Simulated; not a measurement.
Input file:

```yaml
crystal:
  periodic: [false, false, false]
  atoms:
    - {symbol: Si, position_ang: [0.000000, -0.093791, 1.324402]}
    - {symbol: Mg, position_ang: [0.000000, 0.061565, -1.492290]}
    - {symbol: H, position_ang: [0.000000, 1.133779, 2.486526]}
    - {symbol: H, position_ang: [0.000000, -0.004903, -3.405605]}
basis:
  gaussian: {orbitals: "6-31G*"}
magnetization: {spin_polarized: true, initial_magnetization: 2}
correlation: {method: ccsdt_q_b, electrons: outside_noble_gas}
output: {forces: true}
```

```sh
$ dft run in.yaml --threads 1 --pin off --events-out ev --progress --plain --max-ram 2393MiB
```

Question: Roughly how long does this take on 1 thread of Arm Neoverse V2, shared host, and how much host memory?

Answer: 48 s wall and 0.69 GiB.

```
675 factors; integrals over basis functions are off by at most 2.0e-7 eV
mean field evaluation 1: about -13321.0792 eV, gradient 6.7e0 eV
mean field evaluation 2: about -13321.1100 eV, gradient 6.7e0 eV
mean field evaluation 4: about -13322.1648 eV, gradient 1.0e0 eV
mean field evaluation 8: about -13322.2108 eV, gradient 2.8e-1 eV
mean field evaluation 16: about -13321.9206 eV, gradient 2.8e0 eV
mean field evaluation 32: about -13319.5926 eV, gradient 3.3e-1 eV
mean field evaluation 64: about -13319.6596 eV, gradient 2.2e-1 eV
mean field -13322.21731902 eV, -489.5824563507 hartree, gradient 2.0e-6 eV, S^2 2.023464; 1 other end points of the search recorded, 0 dependent functions left out
determinant -13322.21731902 eV, -489.5824563507 hartree, with singles and doubles -13325.27484201 eV, -489.6948182480 hartree
determinant -13319.66826052 eV, -489.4887801786 hartree, with singles and doubles -13322.85440712 eV, -489.6058689064 hartree
10 core orbitals not correlated: weight in the atoms' cores, before any rotation towards them, 1.000 or more for the frozen orbitals, at most 0.000 for the correlated occupied ones
reference -13322.21731902 eV, -489.5824563507 hartree; 5, 3 occupied and 27, 29 virtual orbitals, 675 factors
second order -2.25109639 eV of doubles, -0.00000000 eV of singles
cycle   1  -2.76063541 eV  change   -5.1e-1 eV  update   7.9e-2
cycle   2  -3.11912615 eV  change   -3.6e-1 eV  update   4.0e-2
cycle   3  -3.16559355 eV  change   -4.6e-2 eV  update   1.7e-2
cycle   4  -3.17599966 eV  change   -1.0e-2 eV  update   8.8e-3
cycle   5  -3.17836734 eV  change   -2.4e-3 eV  update   4.1e-3
cycle   6  -3.17864556 eV  change   -2.8e-4 eV  update   2.3e-3
cycle   7  -3.17885542 eV  change   -2.1e-4 eV  update   1.1e-3
cycle   8  -3.17961298 eV  change   -7.6e-4 eV  update   6.2e-4
cycle   9  -3.17968549 eV  change   -7.3e-5 eV  update   3.2e-4
cycle  10  -3.17939024 eV  change    3.0e-4 eV  update   1.7e-4
cycle  11  -3.17936665 eV  change    2.4e-5 eV  update   9.0e-5
cycle  12  -3.17941292 eV  change   -4.6e-5 eV  update   4.6e-5
cycle  13  -3.17946582 eV  change   -5.3e-5 eV  update   2.5e-5
cycle  14  -3.17948497 eV  change   -1.9e-5 eV  update   1.3e-5
cycle  15  -3.17947815 eV  change    6.8e-6 eV  update   7.3e-6
cycle  16  -3.17947243 eV  change    5.7e-6 eV  update   4.0e-6
cycle  17  -3.17947029 eV  change    2.1e-6 eV  update   2.3e-6
cycle  18  -3.17946995 eV  change    3.3e-7 eV  update   1.3e-6
cycle  19  -3.17947081 eV  change   -8.6e-7 eV  update   7.4e-7
cycle  20  -3.17947134 eV  change   -5.3e-7 eV  update   4.2e-7
perturbative correction -0.00367132 eV, -0.0001349184 hartree
the calculation of the forces begins
Total energy: -13325.40046168 eV, -489.6994346858 hartree
Atom 0 at     0.000000    -0.093791     1.324402 Å, force    -0.000000     1.250346     0.119384 eV/Å
Atom 1 at     0.000000     0.061565    -1.492290 Å, force    -0.000000    -0.016517     0.076210 eV/Å
Atom 2 at     0.000000     1.133779     2.486526 Å, force    -0.000000    -1.265881    -1.379352 eV/Å
Atom 3 at     0.000000    -0.004903    -3.405605 Å, force    -0.000000     0.032051     1.183758 eV/Å
Dipole moment:    -0.000000     0.014253    -0.205806 e Å
```

Forces (eV/Å):
```
Si   0.000  1.250  0.119
Mg   0.000 -0.017  0.076
H    0.000 -1.266 -1.379
H    0.000  0.032  1.184
```
